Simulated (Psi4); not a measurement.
# MP2/cc-pV(Q+d)Z (density fitting, density fitting for correlation, sweep point 6) run of Si2H6O (disiloxane)

What is the vertical ionisation energy of Si2H6O (disiloxane) at MP2/cc-pV(Q+d)Z (density fitting, density fitting for correlation, sweep point 6)? 

Program for the calculation: Psi4 1.11.

## (1) The structure to begin with

Si2H6O: 9 atoms, total charge 0, spin state singlet. As SMILES, `[SiH3]O[SiH3]`. The coordinates come from a PBE0-D4/def2-TZVP relaxation.

Bond lengths: Si1–O2 1.634 Å, O2–Si3 1.634 Å, Si1–H4 1.487 Å, Si1–H5 1.483 Å, Si1–H6 1.487 Å, Si3–H7 1.483 Å, Si3–H8 1.486 Å, Si3–H9 1.487 Å. Some angles: Si1–O2–Si3 147.2°, O2–Si1–H4 110.2°, O2–Si1–H5 108.3°, O2–Si1–H6 110.2°, O2–Si3–H7 108.3°, O2–Si3–H8 110.2°, O2–Si3–H9 110.2°, H4–Si1–H5 109.6°, H4–Si1–H6 109.0°, H5–Si1–H6 109.6°.

## (2) A single-point energy at MP2/cc-pV(Q+d)Z (density fitting, density fitting for correlation, sweep point 6)

h6osi2.inp reads:

```
memory 1600 MB

molecule {
  Si    -0.710290     1.052660    -0.919520
  O      0.425550     0.090990    -0.245380
  Si     0.775570    -1.038810     0.881750
  H     -1.787270     0.226580    -1.525660
  H     -0.060640     1.872420    -1.970220
  H     -1.306170     1.942760     0.111330
  H      2.224270    -1.343130     0.800010
  H     -0.009310    -2.275600     0.628780
  H      0.448290    -0.527870     2.238910
  symmetry c1
}

set {
  basis cc-pV(Q+d)Z
  reference rhf
  puream true
  scf_type df
  num_frozen_docc 11
}

energy_value, wavefunction = energy("mp2", return_wfn=True)
print_variables()
```

On the command line:

```
$ psi4 h6osi2.inp h6osi2.out -n 1
```

h6osi2.out, cut to the lines that bear on the results:

```text
[...]
  Running in c1 symmetry.
[...]
  Nuclear repulsion =  159.419028914662164
[...]
  Multiplicity = 1
[...]
  Nalpha       = 21
  Nbeta        = 21
[...]
    Number of basis functions: 363
[...]
   @DF-RHF iter   1:  -656.27787432340472   -7.60488e-01   1.31001e-03 ADIIS/DIIS
[...]
   @DF-RHF iter   9:  -656.38820594256572   -2.63185e-10   7.78108e-09 DIIS
[...]
    Orbital Energies [Eh]
    ---------------------
    Doubly Occupied:
       1A    -68.796959     2A    -68.796959     3A    -20.555302
       4A     -6.140899     5A     -6.140892     6A     -4.248111
       7A     -4.248107     8A     -4.247527     9A     -4.247522
      10A     -4.247517    11A     -4.247507    12A     -1.340497
      13A     -0.792833    14A     -0.681507    15A     -0.596035
      16A     -0.588065    17A     -0.587226    18A     -0.485965
      19A     -0.485460    20A     -0.454379    21A     -0.451273
[...]
  @DF-RHF Final Energy:  -656.38820594256572
   => Energetics <=
    Nuclear Repulsion Energy =            159.4190289146621637
    One-Electron Energy =               -1226.8533802419033236
    Two-Electron Energy =                 411.0461453846753557
    Total Energy =                       -656.3882059425657189
[...]
 Multipole Moments:
 ------------------------------------------------------------------------------------
     Multipole            Electronic (a.u.)      Nuclear  (a.u.)        Total (a.u.)
 ------------------------------------------------------------------------------------
 L = 1.  Multiply by 2.5417464519 to convert [e a0] to [Debye]
 Dipole X            :          0.9341522           -1.0486308           -0.1144786
 Dipole Y            :          0.1995735           -0.2239048           -0.0243312
 Dipole Z            :         -0.5388821            0.6050292            0.0661472
 Magnitude           :                                                    0.1344352
[...]
```

Run time: 18 s. Hardware: 1 thread of Intel Xeon at 2.70GHz, shared host; peak memory 1.1 GiB.

## (3) The doublet cation

job.inp reads:

```
memory 1600 MB

molecule system {
  1 2
  Si    -0.710290     1.052660    -0.919520
  O      0.425550     0.090990    -0.245380
  Si     0.775570    -1.038810     0.881750
  H     -1.787270     0.226580    -1.525660
  H     -0.060640     1.872420    -1.970220
  H     -1.306170     1.942760     0.111330
  H      2.224270    -1.343130     0.800010
  H     -0.009310    -2.275600     0.628780
  H      0.448290    -0.527870     2.238910
  units angstrom
  symmetry c1
}

set {
  reference uhf
  puream true
  scf_type df
  num_frozen_docc 11
  maxiter 100
}

E, wfn = energy('mp2/cc-pV(Q+d)Z', return_wfn=True)
```

On the command line:

```
$ psi4 -n 1 job.inp job.out
```

job.out, cut to the lines that bear on the results:

```text
[...]
  Running in c1 symmetry.
[...]
  Nuclear repulsion =  159.419028914662164
[...]
  Multiplicity = 2
[...]
  Nalpha       = 21
  Nbeta        = 20
[...]
    Number of basis functions: 363
[...]
   @DF-UHF iter   1:  -655.85848741773839   -3.41101e-01   1.13189e-03 ADIIS/DIIS
[...]
   @DF-UHF iter  23:  -655.99735699968380   -4.32010e-11   3.95227e-09 DIIS
[...]
   @S^2 Observed:                7.714855760E-01
[...]
    Orbital Energies [Eh]
    ---------------------
    Alpha Occupied:
       1A    -69.017863     2A    -69.017863     3A    -20.969333
       4A     -6.366646     5A     -6.366638     6A     -4.474910
       7A     -4.474907     8A     -4.471759     9A     -4.471752
      10A     -4.471516    11A     -4.471502    12A     -1.759390
      13A     -1.121590    14A     -1.031061    15A     -0.966154
      16A     -0.884510    17A     -0.851279    18A     -0.704677
      19A     -0.698256    20A     -0.688440    21A     -0.678852
    Alpha Virtual:
      22A     -0.101874    23A     -0.052556    24A     -0.042252
      25A     -0.041349    26A     -0.021380    27A     -0.020164
[...]
  @DF-UHF Final Energy:  -655.99735699968380
   => Energetics <=
    Nuclear Repulsion Energy =            159.4190289146621637
    One-Electron Energy =               -1216.2415138343565104
    Two-Electron Energy =                 400.8251279200104591
    Total Energy =                       -655.9973569996838023
  UHF NO Occupations:
  HONO-2 :   19  A 1.9983290
  HONO-1 :   20  A 1.9940115
[...]
 Multipole Moments:
 ------------------------------------------------------------------------------------
     Multipole            Electronic (a.u.)      Nuclear  (a.u.)        Total (a.u.)
 ------------------------------------------------------------------------------------
 L = 1.  Multiply by 2.5417464519 to convert [e a0] to [Debye]
 Dipole X            :          0.8687805           -1.0486308           -0.1798504
 Dipole Y            :          0.1705315           -0.2239048           -0.0533732
 Dipole Z            :         -0.5186351            0.6050292            0.0863941
 Magnitude           :                                                    0.2065401
[...]
```

Wall time 40 s (1 thread of Intel Xeon at 2.70GHz, shared host); peak memory 1.1 GiB.

## (4) What came out

At MP2/cc-pV(Q+d)Z (density fitting, density fitting for correlation, sweep point 6), 11 core orbitals frozen:

| quantity | value |
| --- | --- |
| singlet Si2H6O: total energy | -656.91685 Eh |
| singlet Si2H6O: HOMO energy (Hartree–Fock orbitals) | -12.28 eV |
| singlet Si2H6O: LUMO energy (Hartree–Fock orbitals) | 2.51 eV |
| singlet Si2H6O: HOMO–LUMO gap (Hartree–Fock orbitals) | 14.79 eV |
| singlet Si2H6O: correlation energy (11 core orbitals frozen) | -528.6 mEh |
| doublet cation: total energy | -656.46887 Eh |
| doublet cation: HOMO energy (Hartree–Fock orbitals) (highest over α and β) | -18.15 eV |
| doublet cation: LUMO energy (Hartree–Fock orbitals) (lowest over α and β) | -8.33 eV |
| doublet cation: correlation energy (11 core orbitals frozen) | -471.5 mEh |
| doublet cation: ⟨S²⟩ of the reference determinant | 0.771 |
| vertical ionisation energy (to the doublet cation) | 12.190 eV |

**Reading.** The vertical ionisation energy comes to 12.19 eV (1176 kJ/mol).
